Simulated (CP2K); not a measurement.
**PBE0/cc-pVDZ run of C2H7N (ethanamine)**

What is the vertical singlet–triplet gap of C2H7N (ethanamine) at PBE0/cc-pVDZ? 

The calculation is run with CP2K 2026.2.

1 further run of the same task is left out (set aside as unsound or not needed).

### Step 1. The molecule

C2H7N: 10 atoms, total charge 0, spin state singlet. SMILES: `CCN`. The shape is that of a PBE0-D4/def2-TZVP optimisation. This is one conformer, not always the lowest.

Bond lengths: C1–C2 1.521 Å, C2–N3 1.454 Å, C1–H4 1.094 Å, C1–H5 1.094 Å, C1–H6 1.094 Å, C2–H7 1.095 Å, C2–H8 1.095 Å, N3–H9 1.013 Å, N3–H10 1.013 Å. Some angles: C1–C2–N3 115.8°, C1–C2–H7 109.6°, C1–C2–H8 109.6°, N3–C2–H7 107.7°, N3–C2–H8 107.7°, C2–C1–H4 111.5°, C2–C1–H5 110.9°, C2–C1–H6 110.9°, C2–N3–H9 110.3°, C2–N3–H10 110.3°.

### Step 2. A single-point energy at PBE0/cc-pVDZ

File job.inp:

```
&GLOBAL
 PROJECT job
 RUN_TYPE ENERGY
 PRINT_LEVEL MEDIUM
&END GLOBAL

&FORCE_EVAL
 METHOD QS
 &DFT
  BASIS_SET_FILE_NAME ./cc_pvdz.basis
  POTENTIAL_FILE_NAME POTENTIAL
  ! Quickstep
  &QS
   METHOD GAPW
   EPS_DEFAULT 1.0E-10
  &END QS
  &MGRID
   CUTOFF 280
   REL_CUTOFF 50
   NGRIDS 4
  &END MGRID
  ! cluster boundary conditions
  &POISSON
   PERIODIC NONE
   POISSON_SOLVER MULTIPOLE
  &END POISSON
  ! self-consistent field
  &SCF
   SCF_GUESS ATOMIC
   EPS_SCF 1.0E-07
   MAX_SCF 150
   ADDED_MOS 3
   &DIAGONALIZATION
    ALGORITHM STANDARD
   &END DIAGONALIZATION
   &MIXING
    METHOD DIRECT_P_MIXING
    ALPHA 0.4
   &END MIXING
  &END SCF
  ! functional
  &XC
   &XC_FUNCTIONAL
    &HYB_GGA_XC_PBEH
    &END HYB_GGA_XC_PBEH
   &END XC_FUNCTIONAL
   ! exact exchange
   &HF
    FRACTION 0.25
    &SCREENING
     EPS_SCHWARZ 1.0E-10
    &END SCREENING
    &MEMORY
     MAX_MEMORY 1050
    &END MEMORY
   &END HF
  &END XC
  ! extra output
  &PRINT
   &MOMENTS
    PERIODIC F
    REFERENCE COM
    MAX_MOMENT 1
   &END MOMENTS
   &MO ON
    ENERGIES T
    OCCUPATION_NUMBERS T
    NDIGITS 6
    &EACH
     QS_SCF 0
    &END EACH
    ADD_LAST NUMERIC
   &END MO
   &LOWDIN ON
   &END LOWDIN
   &HIRSHFELD OFF
   &END HIRSHFELD
   &MO_MOLDEN ON
    NDIGITS 8
   &END MO_MOLDEN
  &END PRINT
 &END DFT
 &SUBSYS
  ! vacuum box
  &CELL
   ABC 10.4 9.6 9.8
   PERIODIC NONE
  &END CELL
  &COORD
   UNIT bohr
   C     -1.4853247     0.9316350    -0.9847363
   C      0.1494773    -1.2334242    -0.0340151
   N      2.2616242    -0.5194857     1.5711183
   H     -3.0299869     0.2473651    -2.1762086
   H     -0.3681186     2.2650257    -2.1021313
   H     -2.3186940     1.9757087     0.5931850
   H      0.9087693    -2.2894032    -1.6427389
   H     -1.0191293    -2.5753188     1.0212080
   H      1.6331013     0.4176295     3.1184261
   H      3.4255065     0.6837029     0.6415620
  &END COORD
  &TOPOLOGY
   &CENTER_COORDINATES
   &END CENTER_COORDINATES
  &END TOPOLOGY
  &KIND C
   BASIS_SET cc-pVDZ
   POTENTIAL ALL
   LEBEDEV_GRID 194
   RADIAL_GRID 100
  &END KIND
  &KIND N
   BASIS_SET cc-pVDZ
   POTENTIAL ALL
   LEBEDEV_GRID 194
   RADIAL_GRID 100
  &END KIND
  &KIND H
   BASIS_SET cc-pVDZ
   POTENTIAL ALL
   LEBEDEV_GRID 194
   RADIAL_GRID 100
  &END KIND
 &END SUBSYS
&END FORCE_EVAL
```

On the command line:

```bash
$ OMP_NUM_THREADS=1 cp2k.psmp -i job.inp > job.out 2>&1
```

What it wrote:

```text
CP2K| version string:                                       CP2K version 2026.2
[...]
 GLOBAL| Method name                                                        CP2K
[...]
 GLOBAL| Run type                                                         ENERGY
[...]
 DFT| Spin restricted Kohn-Sham (RKS) calculation                            RKS
 DFT| Multiplicity                                                             1
[...]
 DFT| Charge                                                                   0
[...]
 FUNCTIONAL| HYB_GGA_XC_PBEH:
[...]
 QS| Method:                                                                GAPW
[...]
 QS| Density cutoff [a.u.]:                                                140.0
[...]
 QS| Relative density cutoff [a.u.]:                                        25.0
[...]
                             - Atoms:                                         10
[...]
                             - Spherical basis functions:                     77
[...]
 Number of electrons:                                                         26
[...]
     1 P_Mix/Diag. 0.40E+00    3.2     0.78451462      -135.5524118300 -1.36E+02
[...]
    15 DIIS/Diag.  0.23E-07    0.9     0.00000002      -135.0108192998 -1.14E-13
  *** SCF run converged in    15 steps ***
[...]
  Overlap energy of the core charge distribution:               0.00000439123349
  Self energy of the core charge distribution:               -115.89838769337275
  Core Hamiltonian energy:                                    -18.38095102437034
  Hartree energy:                                              43.97181793893419
  Exchange-correlation energy:                                 -6.82915227457816
  Hartree-Fock Exchange energy:                                -4.87283656462872
[...]
                     Mulliken Population Analysis
 #  Atom  Element  Kind  Atomic population                           Net charge
       1     C        1          6.097896                             -0.097896
       2     C        1          6.029115                             -0.029115
       3     N        2          7.218923                             -0.218923
       4     H        3          0.965996                              0.034004
       5     H        3          0.965739                              0.034261
       6     H        3          0.965806                              0.034194
       7     H        3          0.958940                              0.041060
       8     H        3          0.958900                              0.041100
       9     H        3          0.919357                              0.080643
      10     H        3          0.919329                              0.080671
 # Total charge                             26.000000                  0.000000
[...]
  Dipole moment [Debye]
    X= -0.4851617E+00 Y=  0.1050593E+01 Z= -0.2381370E+00  Total=      1.1814550
 ENERGY| Total FORCE_EVAL ( QS ) energy [hartree]           -135.010819299780110
[...]
```

Wall time 17 s (1 thread of Arm Neoverse V2, shared host); peak memory 0.57 GiB.

### Step 3. The triplet at the same level

File run.inp:

```
&GLOBAL
   PROJECT run
   RUN_TYPE ENERGY
   PRINT_LEVEL MEDIUM
&END
&FORCE_EVAL
   METHOD QUICKSTEP
   &DFT
      BASIS_SET_FILE_NAME ./cc_pvdz.basis
      POTENTIAL_FILE_NAME POTENTIAL
      MULTIPLICITY 3
      UKS T
      &QS
         METHOD GAPW
         EPS_DEFAULT 1.0E-10
      &END
      # plane-wave cutoff in Ry
      &MGRID
         CUTOFF 280
         REL_CUTOFF 50
         NGRIDS 4
      &END
      &POISSON
         PERIODIC NONE
         POISSON_SOLVER MULTIPOLE
      &END
      # self-consistent field
      &SCF
         SCF_GUESS ATOMIC
         EPS_SCF 1.0E-07
         MAX_SCF 150
         ADDED_MOS 3
         &DIAGONALIZATION
            ALGORITHM STANDARD
         &END
         &MIXING
            METHOD DIRECT_P_MIXING
            ALPHA 0.4
         &END
      &END
      &XC
         &XC_FUNCTIONAL
            &HYB_GGA_XC_PBEH
            &END
         &END
         &HF
            FRACTION 0.25
            &SCREENING
               EPS_SCHWARZ 1.0E-10
            &END
            &MEMORY
               MAX_MEMORY 1050
            &END
         &END
      &END
      &PRINT
         &MOMENTS
            PERIODIC F
            REFERENCE COM
            MAX_MOMENT 1
         &END
         &MO ON
            ENERGIES T
            OCCUPATION_NUMBERS T
            NDIGITS 6
            &EACH
               QS_SCF 0
            &END
            ADD_LAST NUMERIC
         &END
         &LOWDIN ON
         &END
         &HIRSHFELD OFF
         &END
         &MO_MOLDEN ON
            NDIGITS 8
         &END
      &END
   &END
   # atoms, cell and kinds
   &SUBSYS
      # vacuum box
      &CELL
         ABC 10.4 9.6 9.8
         PERIODIC NONE
      &END
      &COORD
         SCALED T
         C    0.41436058   0.55990625   0.42138776
         C    0.49754327   0.44056250   0.47272449
         N    0.60501442   0.47991667   0.55939796
         H    0.33576442   0.52218750   0.35705102
         H    0.47120673   0.63340625   0.36105102
         H    0.37195673   0.61745833   0.50659184
         H    0.53617788   0.38235417   0.38585714
         H    0.43808173   0.36659375   0.52970408
         H    0.57303365   0.53157292   0.64294898
         H    0.66423558   0.54623958   0.50920408
      &END
      &KIND C
         BASIS_SET cc-pVDZ
         POTENTIAL ALL
         LEBEDEV_GRID 194
         RADIAL_GRID 100
      &END
      &KIND N
         BASIS_SET cc-pVDZ
         POTENTIAL ALL
         LEBEDEV_GRID 194
         RADIAL_GRID 100
      &END
      &KIND H
         BASIS_SET cc-pVDZ
         POTENTIAL ALL
         LEBEDEV_GRID 194
         RADIAL_GRID 100
      &END
   &END
&END
```

On the command line:

```bash
$ OMP_NUM_THREADS=1 cp2k.psmp run.inp > run.out
```

What it wrote, shortened:

```text
CP2K| version string:                                       CP2K version 2026.2
[...]
 GLOBAL| Method name                                                        CP2K
[...]
 GLOBAL| Run type                                                         ENERGY
[...]
 DFT| Spin unrestricted (spin-polarized) Kohn-Sham calculation               UKS
 DFT| Multiplicity                                                             3
[...]
 DFT| Charge                                                                   0
[...]
 FUNCTIONAL| HYB_GGA_XC_PBEH:
[...]
 QS| Method:                                                                GAPW
[...]
 QS| Density cutoff [a.u.]:                                                140.0
[...]
 QS| Relative density cutoff [a.u.]:                                        25.0
[...]
                             - Atoms:                                         10
[...]
                             - Spherical basis functions:                     77
[...]
 Number of electrons:                                                         14
[...]
     1 P_Mix/Diag. 0.40E+00    3.8     0.50765786      -135.5951372336 -1.36E+02
[...]
    21 DIIS/Diag.  0.27E-07    1.6     0.00000005      -134.7715373150  2.27E-13
  *** SCF run converged in    21 steps ***
[...]
  Overlap energy of the core charge distribution:               0.00000439123260
  Self energy of the core charge distribution:               -115.89838769337275
  Core Hamiltonian energy:                                    -18.42304474433530
  Hartree energy:                                              44.12333936419321
  Exchange-correlation energy:                                 -6.73728877371972
  Hartree-Fock Exchange energy:                                -4.84322326917118
[...]
  Ideal and single determinant S**2 :                    2.000000       2.003685
[...]
                     Mulliken Population Analysis
 #  Atom  Element  Kind  Atomic population (alpha,beta) Net charge  Spin moment
       1     C        1         3.065685     2.991254    -0.056939     0.074432
       2     C        1         2.991566     3.018771    -0.010337    -0.027205
[...]
  Dipole moment [Debye]
    X= -0.1325906E+01 Y= -0.1405087E+01 Z= -0.1119334E+01  Total=      2.2327574
 ENERGY| Total FORCE_EVAL ( QS ) energy [hartree]           -134.771537314986517
[...]
```

Run time: 37 s. Hardware: 1 thread of Arm Neoverse V2, shared host; peak memory 0.69 GiB.

### Step 4. Results

At PBE0/cc-pVDZ:

```
                                        quantity          value
                           singlet: total energy  -135.01082 Eh
                          singlet: dipole moment         1.18 D
                            singlet: HOMO energy       -6.51 eV
                            singlet: LUMO energy        1.94 eV
                          singlet: HOMO–LUMO gap        8.45 eV
                           triplet: total energy  -134.77154 Eh
                          triplet: dipole moment         2.23 D
     triplet: HOMO energy (highest over α and β)       -0.80 eV
                                   triplet: ⟨S²⟩          2.004
vertical energy of the triplet above the singlet       6.511 eV
```

What this shows: At this shape the triplet lies 6.51 eV (628 kJ/mol) above the singlet.
